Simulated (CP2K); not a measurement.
# [CHO2]− (formate(1-)): PBE/cc-pVTZ

What is the energy change on altering one bond length of [CHO2]− (formate(1-)) at PBE/cc-pVTZ? 

Program for the calculation: CP2K 2026.2.

**1. The structure to begin with**

[CHO2]− has 4 atoms, charge -1, and is taken as a singlet. As SMILES, `O=C[O-]`. Geometry: relaxed at PBE0-D4/def2-TZVPD.

Bond lengths: O1–C2 1.246 Å, C2–O3 1.246 Å, C2–H4 1.139 Å. Angles: O1–C2–O3 130.4°, O1–C2–H4 114.8°, O3–C2–H4 114.8°.

**2. The energy at PBE/cc-pVTZ**

Contents of molecule.inp:

```
&global
  project_name molecule
  run_type ENERGY
  print_level MEDIUM
&end global

&force_eval
  method Quickstep
  &dft
    basis_set_file_name ./cc_pvtz.basis
    potential_file_name POTENTIAL
    charge -1
    &qs
      method GAPW
      eps_default 1.0E-10
    &end qs
    &mgrid
      cutoff 280
      rel_cutoff 50
      ngrids 4
    &end mgrid
    &poisson
      periodic NONE
      poisson_solver WAVELET
    &end poisson
    &scf
      scf_guess ATOMIC
      eps_scf 1.0E-07
      max_scf 150
      added_mos 5
      &diagonalization
        algorithm STANDARD
      &end diagonalization
      &mixing
        method DIRECT_P_MIXING
        alpha 0.4
      &end mixing
    &end scf
    &xc
      &xc_functional
        &gga_x_pbe
        &end gga_x_pbe
        &gga_c_pbe
        &end gga_c_pbe
      &end xc_functional
    &end xc
    &print
      &moments
        periodic F
        reference COM
        max_moment 1
      &end moments
      &mo ON
        energies T
        occupation_numbers T
        ndigits 6
        &each
          qs_scf 0
        &end each
        add_last NUMERIC
      &end mo
      &lowdin ON
      &end lowdin
      &hirshfeld OFF
      &end hirshfeld
    &end print
  &end dft
  &subsys
    &cell
      abc 12 12 12
      periodic NONE
    &end cell
    &coord
      UNIT bohr
      O     -2.2370200     0.0400433     0.7904913
      C     -0.0160816    -0.0389850     0.0147021
      O      1.4942442    -1.8400074    -0.1110970
      H      0.7588573     1.8389492    -0.6940964
    &end coord
    &topology
      &center_coordinates
      &end center_coordinates
    &end topology
    &kind O
      basis_set cc-pVTZ
      potential ALL
      lebedev_grid 194
      radial_grid 100
    &end kind
    &kind C
      basis_set cc-pVTZ
      potential ALL
      lebedev_grid 194
      radial_grid 100
    &end kind
    &kind H
      basis_set cc-pVTZ
      potential ALL
      lebedev_grid 194
      radial_grid 100
    &end kind
  &end subsys
&end force_eval
```

Started as:

```bash
$ OMP_NUM_THREADS=1 cp2k.psmp -i molecule.inp > molecule.out 2>&1
```

What it wrote:

```text
CP2K| version string:                                       CP2K version 2026.2
[...]
 GLOBAL| Method name                                                        CP2K
[...]
 GLOBAL| Run type                                                         ENERGY
[...]
 DFT| Spin restricted Kohn-Sham (RKS) calculation                            RKS
 DFT| Multiplicity                                                             1
[...]
 DFT| Charge                                                                  -1
[...]
 FUNCTIONAL| GGA_X_PBE:
[...]
 FUNCTIONAL| GGA_C_PBE:
[...]
 QS| Method:                                                                GAPW
[...]
 QS| Density cutoff [a.u.]:                                                140.0
[...]
 QS| Relative density cutoff [a.u.]:                                        25.0
[...]
                             - Atoms:                                          4
[...]
                             - Spherical basis functions:                    104
[...]
 Number of electrons:                                                         24
[...]
     1 P_Mix/Diag. 0.40E+00    2.0     0.96220262      -193.7934271361 -1.94E+02
[...]
    16 DIIS/Diag.  0.39E-07    1.6     0.00000007      -189.0696812541 -1.14E-13
  *** SCF run converged in    16 steps ***
[...]
  Overlap energy of the core charge distribution:               0.00000177151334
  Self energy of the core charge distribution:               -176.34346103365766
  Core Hamiltonian energy:                                    -19.35713183540071
  Hartree energy:                                              52.66186752143803
  Exchange-correlation energy:                                 -9.30877120973544
[...]
                     Mulliken Population Analysis
 #  Atom  Element  Kind  Atomic population                           Net charge
       1     O        1          8.471132                             -0.471132
       2     C        2          5.797498                              0.202502
       3     O        1          8.471121                             -0.471121
       4     H        3          1.260249                             -0.260249
 # Total charge                             24.000000                 -1.000000
[...]
  Dipole moment [Debye]
    X=  0.2491278E+00 Y=  0.6035858E+00 Z= -0.2278570E+00  Total=      0.6915918
 ENERGY| Total FORCE_EVAL ( QS ) energy [hartree]           -189.069681254090256
[...]
```

Wall time 28 s (1 thread of Arm Neoverse V1, shared host); peak memory 0.85 GiB.

**3. The distorted shape at the same level**

Contents of calc.inp:

```
&GLOBAL
    PROJECT calc
    RUN_TYPE ENERGY
    PRINT_LEVEL MEDIUM
&END GLOBAL

&FORCE_EVAL
    METHOD QS
    &DFT
        BASIS_SET_FILE_NAME ./cc_pvtz.basis
        POTENTIAL_FILE_NAME POTENTIAL
        CHARGE -1
        &QS
            METHOD GAPW
            EPS_DEFAULT 1.0E-10
        &END QS
        &MGRID
            CUTOFF 280
            REL_CUTOFF 50
            NGRIDS 4
        &END MGRID
        ! isolated system
        &POISSON
            PERIODIC NONE
            POISSON_SOLVER WAVELET
        &END POISSON
        ! self-consistent field
        &SCF
            SCF_GUESS ATOMIC
            EPS_SCF 1.0E-07
            MAX_SCF 150
            ADDED_MOS 5
            &DIAGONALIZATION
                ALGORITHM STANDARD
            &END DIAGONALIZATION
            &MIXING
                METHOD PULAY_MIXING
                ALPHA 0.4
                NBUFFER 8
            &END MIXING
        &END SCF
        ! exchange and correlation
        &XC
            &XC_FUNCTIONAL
                &GGA_X_PBE
                &END GGA_X_PBE
                &GGA_C_PBE
                &END GGA_C_PBE
            &END XC_FUNCTIONAL
        &END XC
        ! extra output
        &PRINT
            &MOMENTS
                PERIODIC F
                REFERENCE COM
                MAX_MOMENT 1
            &END MOMENTS
            &MO ON
                ENERGIES T
                OCCUPATION_NUMBERS T
                NDIGITS 6
                &EACH
                    QS_SCF 0
                &END EACH
                ADD_LAST NUMERIC
            &END MO
            &LOWDIN ON
            &END LOWDIN
            &HIRSHFELD OFF
            &END HIRSHFELD
            &MO_MOLDEN ON
                NDIGITS 8
            &END MO_MOLDEN
        &END PRINT
    &END DFT
    ! structure
    &SUBSYS
        ! box in angstrom
        &CELL
            ABC 12.2 12.2 12.2
            PERIODIC NONE
        &END CELL
        &COORD
            O     -1.360117     0.027465     0.479906
            C     -0.008510    -0.020630     0.007780
            O      0.790720    -0.973690    -0.058790
            H      0.401570     0.973130    -0.367300
        &END COORD
        &TOPOLOGY
            &CENTER_COORDINATES
            &END CENTER_COORDINATES
        &END TOPOLOGY
        &KIND O
            BASIS_SET cc-pVTZ
            POTENTIAL ALL
            LEBEDEV_GRID 194
            RADIAL_GRID 100
        &END KIND
        &KIND C
            BASIS_SET cc-pVTZ
            POTENTIAL ALL
            LEBEDEV_GRID 194
            RADIAL_GRID 100
        &END KIND
        &KIND H
            BASIS_SET cc-pVTZ
            POTENTIAL ALL
            LEBEDEV_GRID 194
            RADIAL_GRID 100
        &END KIND
    &END SUBSYS
&END FORCE_EVAL
```

Started as:

```bash
$ OMP_NUM_THREADS=1 cp2k.psmp -i calc.inp > calc.out 2>&1
```

What it wrote:

```text
CP2K| version string:                                       CP2K version 2026.2
[...]
 GLOBAL| Method name                                                        CP2K
[...]
 GLOBAL| Run type                                                         ENERGY
[...]
 DFT| Spin restricted Kohn-Sham (RKS) calculation                            RKS
 DFT| Multiplicity                                                             1
[...]
 DFT| Charge                                                                  -1
[...]
 FUNCTIONAL| GGA_X_PBE:
[...]
 FUNCTIONAL| GGA_C_PBE:
[...]
 QS| Method:                                                                GAPW
[...]
 QS| Density cutoff [a.u.]:                                                140.0
[...]
 QS| Relative density cutoff [a.u.]:                                        25.0
[...]
                             - Atoms:                                          4
[...]
                             - Spherical basis functions:                    104
[...]
 Number of electrons:                                                         24
[...]
     1 NoMix/Diag. 0.40E+00    2.1     0.95691012      -193.5472446191 -1.94E+02
[...]
    30 Pulay/Diag. 0.40E+00    1.7     0.00000009      -189.0476679246 -1.83E-07
  *** SCF run converged in    30 steps ***
[...]
  Overlap energy of the core charge distribution:               0.00000101216772
  Self energy of the core charge distribution:               -176.34346103365766
  Core Hamiltonian energy:                                    -19.75342393720327
  Hartree energy:                                              53.04985389764655
  Exchange-correlation energy:                                 -9.21512315323917
[...]
                     Mulliken Population Analysis
 #  Atom  Element  Kind  Atomic population                           Net charge
       1     O        1          8.595889                             -0.595889
       2     C        2          5.811073                              0.188927
       3     O        1          8.423142                             -0.423142
       4     H        3          1.169896                             -0.169896
 # Total charge                             24.000000                 -1.000000
[...]
  Dipole moment [Debye]
    X=  0.1202356E+01 Y=  0.5234216E+00 Z= -0.5501863E+00  Total=      1.4220880
 ENERGY| Total FORCE_EVAL ( QS ) energy [hartree]           -189.047667924604411
[...]
```

Run time: 58 s. Hardware: 1 thread of Arm Neoverse V1, shared host; peak memory 1.4 GiB.

**4. Summary of results**

At PBE/cc-pVTZ:

```
                                                              quantity          value
                                             first shape: total energy  -189.06968 Eh
                                              first shape: HOMO energy        0.96 eV
                                              first shape: LUMO energy        6.66 eV
    first shape: HOMO–LUMO gap (to an unbound level, set by the basis)        5.71 eV
                                         distorted shape: total energy  -189.04767 Eh
                                          distorted shape: HOMO energy        1.28 eV
                                          distorted shape: LUMO energy        5.67 eV
distorted shape: HOMO–LUMO gap (to an unbound level, set by the basis)        4.39 eV
     energy change with the O1–C2 bond stretched from 1.246 to 1.433 Å       0.599 eV
```

**Reading.** With the O1–C2 bond stretched from 1.246 to 1.433 Å the energy rises by 0.60 eV (57.8 kJ/mol). The first shape isn't relaxed at this level, so the change isn't measured from a minimum. The HOMO (first shape) lies at positive energy, 0.96 eV, as semi-local functionals often give for anions; only total energies tell whether the electron is bound. The HOMO (distorted shape) lies at positive energy, 1.28 eV, as semi-local functionals often give for anions; only total energies tell whether the electron is bound.
